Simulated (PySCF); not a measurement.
Gas-phase reaction: 3 SiF2(OH)2 + 3 SiF2 = 3 SiHF + 3 SiF3OH + O3

Computed with PySCF and rigid-rotor harmonic-oscillator thermochemistry at 1 bar. † marks an energy on the PBE0/def2-TZVP geometry and frequencies; other levels use their own. All species are closed-shell singlets. SiF2(OH)2, SiHF, SiF3OH: computed as isolated molecules; such fragments, hydroxides, amides, oligomers or adducts are transient or little studied in the gas. Strong static correlation: O3.

HF/def2-TZVP† gives ΔH°(298 K) = 1497 kJ.

**Question.** What do PBE/def2-SVP, M06-2X/def2-TZVP†, ωB97M-V/def2-TZVP† give?

**Answer.** PBE/def2-SVP: 1212 kJ; M06-2X/def2-TZVP†: 1442 kJ; ωB97M-V/def2-TZVP†: 1401 kJ. For scale, ΔH°(298 K) is 1497 kJ at this level, 1401 kJ at ωB97M-V/def2-TZVP†, and runs from 1196 to 1497 kJ over the 20 levels computed.
